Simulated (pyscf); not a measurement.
Elementary routes open to H₃Si–O–AsH₂ + hydrogen (H₂) in the gas phase (singlet surface):
A. AsH₃ + silanol (HO–SiH₃) (As–O, H–H broken; As–H, H–O formed)
B. HO–AsH₂ + silane (SiH₄) (O–Si, H–H broken; H–O, H–Si formed)

Single points on ωB97X-D3(BJ)/def2-SVP structures (PySCF, gas phase).

Question: Rank the routes by free-energy barrier at 600 K, lowest first, for ωB97M-D3(BJ)/def2-TZVP energies (ideal gas, 1 atm, RRHO with modes under 100 cm⁻¹ raised to 100, one conformer, R ln 2 for chiral ones without a mode under 150 cm⁻¹).

Answer: A (2.92 eV), B (2.95 eV)

Route A comes out lowest by only 0.03 eV, a near tie: the one-conformer, harmonic treatment of entropy can shift barriers by as much at 600 K, so the order holds for this recipe only. The most stable products are those of A (ΔG = -0.48 eV), so thermodynamics favours A while the barriers hardly tell the routes apart. At 1200 K A still has the lower computed barrier. Only these routes are compared; each barrier is that of the saddle found, and lower ones may exist. Elements up to Kr have no core potential and no relativistic terms here.
